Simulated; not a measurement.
Molecular dynamics of BH$_{4}$NO

Input:

```yaml
crystal:
  periodic: [false, false, false]
  atoms:
    - { symbol: B, position_ang: [0.013987, -0.045799, 0.036436] }
    - { symbol: "N", position_ang: [-0.026079, -0.044982, 1.442533] }
    - { symbol: H, position_ang: [-0.840859, -0.263257, 2.001748] }
    - { symbol: H, position_ang: [0.789088, 0.184552, 1.99285] }
    - { symbol: H, position_ang: [1.049691, 0.233417, -0.523648] }
    - { symbol: O, position_ang: [-1.052753, -0.346772, -0.760913] }
    - { symbol: H, position_ang: [-1.854476, -0.563859, -0.275506] }
basis:
  gaussian: { orbitals: def2-SVP }
hamiltonian:
  xc: pbe0
md:
  timestep: 0.5
  n_steps: 100
  ensemble: nve
  temperature: 1000.0
  initial_velocities: maxwell_boltzmann
  seed: 466035
```

Command:

```bash
$ dft run input.yaml --threads 1 --pin off --max-ram 2048MiB --backend cpu --events-out ev --progress --plain --runs-dir out
```

It starts from a relaxed structure.

Output, in part (one step line in 2, the closing report, with atoms numbered from 0):

```
md step     0: t =     0.00 fs  T =  1000.0 K  F+E_penalty+E_count = -4272.79832199 eV  E_kin = 0.646300 eV  conserved = -4272.15202200 eV  (22 SCF iters)
md step     2: t =     1.00 fs  T =   809.0 K  F+E_penalty+E_count = -4272.67217304 eV  E_kin = 0.522850 eV  conserved = -4272.14932329 eV  (24 SCF iters)
md step     4: t =     2.00 fs  T =   473.7 K  F+E_penalty+E_count = -4272.45084418 eV  E_kin = 0.306136 eV  conserved = -4272.14470862 eV  (24 SCF iters)
md step     6: t =     3.00 fs  T =   391.6 K  F+E_penalty+E_count = -4272.39753250 eV  E_kin = 0.253087 eV  conserved = -4272.14444564 eV  (24 SCF iters)
md step     8: t =     4.00 fs  T =   592.4 K  F+E_penalty+E_count = -4272.53125197 eV  E_kin = 0.382852 eV  conserved = -4272.14839952 eV  (24 SCF iters)
md step    10: t =     5.00 fs  T =   739.5 K  F+E_penalty+E_count = -4272.62897421 eV  E_kin = 0.477968 eV  conserved = -4272.15100650 eV  (23 SCF iters)
md step    12: t =     6.00 fs  T =   603.6 K  F+E_penalty+E_count = -4272.53903303 eV  E_kin = 0.390122 eV  conserved = -4272.14891082 eV  (23 SCF iters)
md step    14: t =     7.00 fs  T =   369.9 K  F+E_penalty+E_count = -4272.38381579 eV  E_kin = 0.239059 eV  conserved = -4272.14475679 eV  (25 SCF iters)
md step    16: t =     8.00 fs  T =   354.7 K  F+E_penalty+E_count = -4272.37581262 eV  E_kin = 0.229257 eV  conserved = -4272.14655513 eV  (24 SCF iters)
md step    18: t =     9.00 fs  T =   435.9 K  F+E_penalty+E_count = -4272.43080094 eV  E_kin = 0.281715 eV  conserved = -4272.14908608 eV  (23 SCF iters)
md step    20: t =    10.00 fs  T =   401.6 K  F+E_penalty+E_count = -4272.40690859 eV  E_kin = 0.259583 eV  conserved = -4272.14732583 eV  (24 SCF iters)
md step    22: t =    11.00 fs  T =   369.4 K  F+E_penalty+E_count = -4272.38419684 eV  E_kin = 0.238762 eV  conserved = -4272.14543524 eV  (24 SCF iters)
md step    24: t =    12.00 fs  T =   488.2 K  F+E_penalty+E_count = -4272.46232090 eV  E_kin = 0.315503 eV  conserved = -4272.14681783 eV  (24 SCF iters)
md step    26: t =    13.00 fs  T =   647.8 K  F+E_penalty+E_count = -4272.56809144 eV  E_kin = 0.418668 eV  conserved = -4272.14942365 eV  (24 SCF iters)
md step    28: t =    14.00 fs  T =   627.9 K  F+E_penalty+E_count = -4272.55605965 eV  E_kin = 0.405787 eV  conserved = -4272.15027302 eV  (24 SCF iters)
md step    30: t =    15.00 fs  T =   381.7 K  F+E_penalty+E_count = -4272.39408067 eV  E_kin = 0.246678 eV  conserved = -4272.14740220 eV  (24 SCF iters)
md step    32: t =    16.00 fs  T =   190.8 K  F+E_penalty+E_count = -4272.26685769 eV  E_kin = 0.123326 eV  conserved = -4272.14353121 eV  (25 SCF iters)
md step    34: t =    17.00 fs  T =   353.5 K  F+E_penalty+E_count = -4272.37537975 eV  E_kin = 0.228488 eV  conserved = -4272.14689126 eV  (25 SCF iters)
md step    36: t =    18.00 fs  T =   602.2 K  F+E_penalty+E_count = -4272.54058696 eV  E_kin = 0.389186 eV  conserved = -4272.15140114 eV  (23 SCF iters)
md step    38: t =    19.00 fs  T =   555.3 K  F+E_penalty+E_count = -4272.50816879 eV  E_kin = 0.358914 eV  conserved = -4272.14925481 eV  (23 SCF iters)
md step    40: t =    20.00 fs  T =   343.3 K  F+E_penalty+E_count = -4272.36767665 eV  E_kin = 0.221873 eV  conserved = -4272.14580334 eV  (24 SCF iters)
md step    42: t =    21.00 fs  T =   245.6 K  F+E_penalty+E_count = -4272.30457281 eV  E_kin = 0.158735 eV  conserved = -4272.14583759 eV  (25 SCF iters)
md step    44: t =    22.00 fs  T =   283.8 K  F+E_penalty+E_count = -4272.33040022 eV  E_kin = 0.183439 eV  conserved = -4272.14696085 eV  (24 SCF iters)
md step    46: t =    23.00 fs  T =   356.9 K  F+E_penalty+E_count = -4272.37835327 eV  E_kin = 0.230642 eV  conserved = -4272.14771153 eV  (24 SCF iters)
md step    48: t =    24.00 fs  T =   396.4 K  F+E_penalty+E_count = -4272.40386400 eV  E_kin = 0.256204 eV  conserved = -4272.14766039 eV  (24 SCF iters)
md step    50: t =    25.00 fs  T =   432.3 K  F+E_penalty+E_count = -4272.42555916 eV  E_kin = 0.279410 eV  conserved = -4272.14614890 eV  (25 SCF iters)
md step    52: t =    26.00 fs  T =   574.1 K  F+E_penalty+E_count = -4272.51896503 eV  E_kin = 0.371067 eV  conserved = -4272.14789798 eV  (24 SCF iters)
md step    54: t =    27.00 fs  T =   677.3 K  F+E_penalty+E_count = -4272.58873634 eV  E_kin = 0.437722 eV  conserved = -4272.15101414 eV  (24 SCF iters)
md step    56: t =    28.00 fs  T =   527.6 K  F+E_penalty+E_count = -4272.48885670 eV  E_kin = 0.340956 eV  conserved = -4272.14790101 eV  (24 SCF iters)
md step    58: t =    29.00 fs  T =   370.5 K  F+E_penalty+E_count = -4272.38367923 eV  E_kin = 0.239445 eV  conserved = -4272.14423409 eV  (22 SCF iters)
md step    60: t =    30.00 fs  T =   493.7 K  F+E_penalty+E_count = -4272.46568229 eV  E_kin = 0.319094 eV  conserved = -4272.14658785 eV  (24 SCF iters)
md step    62: t =    31.00 fs  T =   725.1 K  F+E_penalty+E_count = -4272.61801901 eV  E_kin = 0.468617 eV  conserved = -4272.14940244 eV  (24 SCF iters)
md step    64: t =    32.00 fs  T =   801.5 K  F+E_penalty+E_count = -4272.66762769 eV  E_kin = 0.517989 eV  conserved = -4272.14963849 eV  (23 SCF iters)
md step    66: t =    33.00 fs  T =   673.2 K  F+E_penalty+E_count = -4272.58348504 eV  E_kin = 0.435098 eV  conserved = -4272.14838662 eV  (24 SCF iters)
md step    68: t =    34.00 fs  T =   470.3 K  F+E_penalty+E_count = -4272.44947877 eV  E_kin = 0.303979 eV  conserved = -4272.14549983 eV  (24 SCF iters)
md step    70: t =    35.00 fs  T =   434.5 K  F+E_penalty+E_count = -4272.42618238 eV  E_kin = 0.280821 eV  conserved = -4272.14536186 eV  (24 SCF iters)
md step    72: t =    36.00 fs  T =   567.5 K  F+E_penalty+E_count = -4272.51548158 eV  E_kin = 0.366785 eV  conserved = -4272.14869684 eV  (23 SCF iters)
md step    74: t =    37.00 fs  T =   622.6 K  F+E_penalty+E_count = -4272.55055271 eV  E_kin = 0.402396 eV  conserved = -4272.14815709 eV  (24 SCF iters)
md step    76: t =    38.00 fs  T =   619.8 K  F+E_penalty+E_count = -4272.54690284 eV  E_kin = 0.400560 eV  conserved = -4272.14634310 eV  (24 SCF iters)
md step    78: t =    39.00 fs  T =   684.1 K  F+E_penalty+E_count = -4272.59028071 eV  E_kin = 0.442107 eV  conserved = -4272.14817330 eV  (24 SCF iters)
md step    80: t =    40.00 fs  T =   695.2 K  F+E_penalty+E_count = -4272.59844167 eV  E_kin = 0.449278 eV  conserved = -4272.14916340 eV  (24 SCF iters)
md step    82: t =    41.00 fs  T =   579.2 K  F+E_penalty+E_count = -4272.52185719 eV  E_kin = 0.374362 eV  conserved = -4272.14749493 eV  (24 SCF iters)
md step    84: t =    42.00 fs  T =   471.0 K  F+E_penalty+E_count = -4272.45071890 eV  E_kin = 0.304399 eV  conserved = -4272.14631985 eV  (24 SCF iters)
md step    86: t =    43.00 fs  T =   487.1 K  F+E_penalty+E_count = -4272.46125374 eV  E_kin = 0.314829 eV  conserved = -4272.14642503 eV  (25 SCF iters)
md step    88: t =    44.00 fs  T =   619.7 K  F+E_penalty+E_count = -4272.54852566 eV  E_kin = 0.400523 eV  conserved = -4272.14800299 eV  (25 SCF iters)
md step    90: t =    45.00 fs  T =   705.5 K  F+E_penalty+E_count = -4272.60650271 eV  E_kin = 0.455952 eV  conserved = -4272.15055022 eV  (23 SCF iters)
md step    92: t =    46.00 fs  T =   542.7 K  F+E_penalty+E_count = -4272.49952376 eV  E_kin = 0.350757 eV  conserved = -4272.14876709 eV  (23 SCF iters)
md step    94: t =    47.00 fs  T =   272.2 K  F+E_penalty+E_count = -4272.32109034 eV  E_kin = 0.175899 eV  conserved = -4272.14519170 eV  (24 SCF iters)
md step    96: t =    48.00 fs  T =   177.8 K  F+E_penalty+E_count = -4272.26050353 eV  E_kin = 0.114896 eV  conserved = -4272.14560783 eV  (25 SCF iters)
md step    98: t =    49.00 fs  T =   252.8 K  F+E_penalty+E_count = -4272.31032855 eV  E_kin = 0.163408 eV  conserved = -4272.14692080 eV  (25 SCF iters)
md step   100: t =    50.00 fs  T =   373.5 K  F+E_penalty+E_count = -4272.38891140 eV  E_kin = 0.241400 eV  conserved = -4272.14751119 eV  (23 SCF iters)
Total energy: -4272.38893275 eV, -157.0073973494 hartree
Atom 0 at     0.054266    -0.040065     0.027311 Å, force     0.421634     0.603030    -1.577664 eV/Å
Atom 1 at    -0.033465    -0.107489     1.411714 Å, force    -0.166409     1.905891     2.905658 eV/Å
Atom 2 at    -0.965477     0.029642     1.875390 Å, force     1.065836    -0.588069    -0.684207 eV/Å
Atom 3 at     0.624738     0.521560     1.936996 Å, force    -0.598801    -1.185404    -0.701630 eV/Å
Atom 4 at     1.195273     0.394529    -0.466471 Å, force    -1.827929    -0.892897     0.300888 eV/Å
Atom 5 at    -1.066188    -0.346465    -0.727039 Å, force     0.754444     0.134568     0.025904 eV/Å
Atom 6 at    -1.827175    -0.552660    -0.162010 Å, force     0.351226     0.022880    -0.268948 eV/Å
Dipole moment:    -0.285274     0.148324     0.538005 e Å
```

All steps were run. The conserved energy stayed within 1.3 meV per atom of its start (net change 0.64 meV per atom), so the integration is sound. A run of 0.05 ps of so small a system gives no equilibrium averages.

The same pairs are bonded in the first frame and the last. Pairs count as bonded within 1.25 times the sum of covalent radii (0.12 Å more for H–H).

Last frame:

```xyz
7
Properties=species:S:1:pos:R:3
B 0.054 -0.040 0.027
N -0.034 -0.107 1.412
H -0.966 0.030 1.875
H 0.625 0.522 1.937
H 1.195 0.395 -0.467
O -1.066 -0.346 -0.727
H -1.827 -0.553 -0.162
```

The run took 2.2 min on 1 thread of Arm Neoverse V1, on a shared host, peak memory 0.1 GiB.
